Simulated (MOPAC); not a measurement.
# C3H7FO (SMILES CC(O)CF) at PM6-DH+

Aim: a geometry optimisation of C3H7FO. 

The results are computed with MOPAC 23.2.5.

3 further runs of the same task are left out: 2 that didn't finish, 1 set aside as unsound or not needed.

### 1 The structure to begin with

The species is C3H7FO (12 atoms), meant as a singlet with charge 0. SMILES: `CC(O)CF`. All atoms were displaced at random from a relaxed shape. The run starts from this shape.

Bond lengths: C1–C2 1.531 Å, C2–O3 1.420 Å, C2–C4 1.510 Å, C4–F5 1.377 Å, C1–H6 1.102 Å, C1–H7 1.073 Å, C1–H8 1.079 Å, C2–H9 1.098 Å, O3–H10 0.960 Å, C4–H11 1.101 Å, C4–H12 1.065 Å. Some angles: C1–C2–O3 112.4°, C1–C2–C4 113.6°, O3–C2–C4 109.3°, C2–C4–F5 108.3°, C1–C2–H9 108.0°, O3–C2–H9 105.3°, C4–C2–H9 107.9°, C2–C1–H6 108.8°, C2–C1–H7 110.1°, C2–C1–H8 110.8°.

### 2 A geometry optimisation at PM6-DH+

mol.mop reads:

```
PM6-DH+ EF GRADIENTS GNORM=0.01 CYCLES=300 MULLIK DISP AUX(PRECISION=6) T=10M THREADS=1
C3H7FO, PM6-DH+
CC(O)CF
C     -0.875939 1     1.018629 1     0.197342 1
C      0.189385 1    -0.040708 1     0.494337 1
O      1.500546 1     0.502990 1     0.521257 1
C      0.156151 1    -1.213230 1    -0.456212 1
F      0.391527 1    -0.745096 1    -1.729220 1
H     -0.756105 1     1.851885 1     0.908991 1
H     -0.751721 1     1.397070 1    -0.798580 1
H     -1.866609 1     0.602786 1     0.291336 1
H      0.014287 1    -0.423350 1     1.508459 1
H      1.712227 1     0.789270 1    -0.370570 1
H     -0.834209 1    -1.694774 1    -0.443693 1
H      0.909649 1    -1.923490 1    -0.208060 1
```

Command:

```sh
$ mopac mol.mop
```

mol.out:

```text
MOPAC v23.2.5
PM6-DH+ CALCULATION RESULTS
[...]
 *  GNORM      - EXIT WHEN GRADIENT NORM DROPS BELOW 0.010
[...]
           Empirical Formula: C3 H7 O F  =    12 atoms
      MOLECULAR POINT GROUP   :   C1
[...]
 CYCLE:     1 TIME:   0.000 TIME LEFT: 10.00M  GRAD.:    59.916 HEAT: -107.0525
[...]
 CYCLE:    65 TIME:   0.008 TIME LEFT: 10.00M  GRAD.:     0.012 HEAT: -110.4435
[...]
     SCF FIELD WAS ACHIEVED
[...]
                              SUM =       -110.44351 KCAL/MOL = FINAL HEAT OF FORMATION
          TOTAL ENERGY            =      -1225.83522 EV
          ELECTRONIC ENERGY       =      -3882.06116 EV
          CORE-CORE REPULSION     =       2656.22595 EV
          COSMO AREA              =        112.47 SQUARE ANGSTROMS
          COSMO VOLUME            =         99.80 CUBIC ANGSTROMS
          GRADIENT NORM           =          0.01240          =       0.00358 PER ATOM
          IONIZATION POTENTIAL    =         10.754688 EV
          HOMO LUMO ENERGIES (EV) =        -10.755  2.511
          NO. OF FILLED LEVELS    =         16
          MOLECULAR WEIGHT        =         78.0861         POINT GROUP:  C1
[...]
                             CARTESIAN COORDINATES
   1    C       -0.832675680     1.038719831     0.166343267
   2    C        0.182661827    -0.042580090     0.508253458
   3    O        1.502073343     0.504610435     0.599786163
   4    C        0.182778261    -1.232077197    -0.472134686
   5    F        0.249177937    -0.795349422    -1.770871095
   6    H       -0.796962616     1.849151426     0.906938315
   7    H       -0.648443660     1.497194932    -0.813093856
   8    H       -1.855727555     0.646520652     0.149769256
   9    H        0.028971595    -0.426041505     1.548636901
  10    H        1.759660690     0.956927077    -0.228816449
  11    H       -0.737990427    -1.837048407    -0.384494440
  12    H        1.071889417    -1.873413609    -0.309165897
[...]
              NET ATOMIC CHARGES AND DIPOLE CONTRIBUTIONS
  ATOM NO.   TYPE          CHARGE      No. of ELECS.   s-Pop       p-Pop
    1          C          -0.550596        4.5506     1.09388     3.45672
    2          C           0.201952        3.7980     1.09511     2.70294
    3          O          -0.559445        6.5594     1.81894     4.74051
    4          C          -0.173682        4.1737     1.14301     3.03067
    5          F          -0.181698        7.1817     1.97233     5.20937
    6          H           0.173862        0.8261     0.82614
    7          H           0.172415        0.8276     0.82758
    8          H           0.168131        0.8319     0.83187
    9          H           0.137155        0.8628     0.86284
   10          H           0.316313        0.6837     0.68369
   11          H           0.141908        0.8581     0.85809
   12          H           0.153685        0.8463     0.84632
 DIPOLE           X         Y         Z       TOTAL
 POINT-CHG.    -1.747    -0.578     0.768     1.994
 HYBRID         0.168     0.318    -0.619     0.717
 SUM           -1.579    -0.260     0.149     1.607
[...]
 * JOB ENDED NORMALLY *
[...]
```

Wall time 0.16 s (1 thread of Arm Neoverse V1, shared host).

Step by step:

```
step  energy from the first frame kept (eV)  largest force (eV/Å)
   0                                 0.0000                1.1709
   3                                -0.1063                0.3887
   6                                -0.1293                0.2546
   9                                -0.1367                0.1862
  12                                -0.1399                0.0558
  15                                -0.1416                0.0560
  18                                -0.1429                0.0338
  21                                -0.1438                0.0296
  24                                -0.1441                0.0233
  27                                -0.1446                0.0278
  30                                -0.1451                0.0160
  33                                -0.1460                0.0309
  36                                -0.1465                0.0163
  39                                -0.1466                0.0127
  42                                -0.1467                0.0075
  45                                -0.1467                0.0094
  48                                -0.1468                0.0092
  51                                -0.1470                0.0141
  54                                -0.1471                0.0015
  57                                -0.1471                0.0005
  60                                -0.1471                0.0003
  63                                -0.1471                0.0003
  64                                -0.1471                0.0003
```

After the run. Bond lengths: C1–C2 1.522 Å, C2–O3 1.431 Å, C2–C4 1.541 Å, C4–F5 1.372 Å, C1–H6 1.098 Å, C1–H7 1.097 Å, C1–H8 1.096 Å, C2–H9 1.119 Å, O3–H10 0.979 Å, C4–H11 1.105 Å, C4–H12 1.108 Å. Some angles: C1–C2–O3 111.0°, C1–C2–C4 113.9°, O3–C2–C4 109.6°, C2–C4–F5 110.9°, C1–C2–H9 111.1°, O3–C2–H9 101.4°, C4–C2–H9 109.1°, C2–C1–H6 110.5°, C2–C1–H7 112.7°, C2–C1–H8 111.8°.

### 3 Summary of results

Level: PM6-DH+.

| quantity | value |
| --- | --- |
| total energy at the end | -45.04861 Eh |
| dipole moment | 1.61 D |
| HOMO energy | -10.76 eV |
| LUMO energy | 2.51 eV |
| HOMO–LUMO gap | 13.27 eV |
| dispersion energy | -2.04 kJ/mol |
| heat of formation | -110.4 kcal/mol |

In words: At the final geometry: Bond lengths: C1–C2 1.522 Å, C2–O3 1.431 Å, C2–C4 1.541 Å, C4–F5 1.372 Å, C1–H6 1.098 Å, C1–H7 1.097 Å, C1–H8 1.096 Å, C2–H9 1.119 Å, O3–H10 0.979 Å, C4–H11 1.105 Å, C4–H12 1.108 Å. Some angles: C1–C2–O3 111.0°, C1–C2–C4 113.9°, O3–C2–C4 109.6°, C2–C4–F5 110.9°, C1–C2–H9 111.1°, O3–C2–H9 101.4°, C4–C2–H9 109.1°, C2–C1–H6 110.5°, C2–C1–H7 112.7°, C2–C1–H8 111.8°. The optimisation took 64 steps and changed the energy by -0.147 eV.
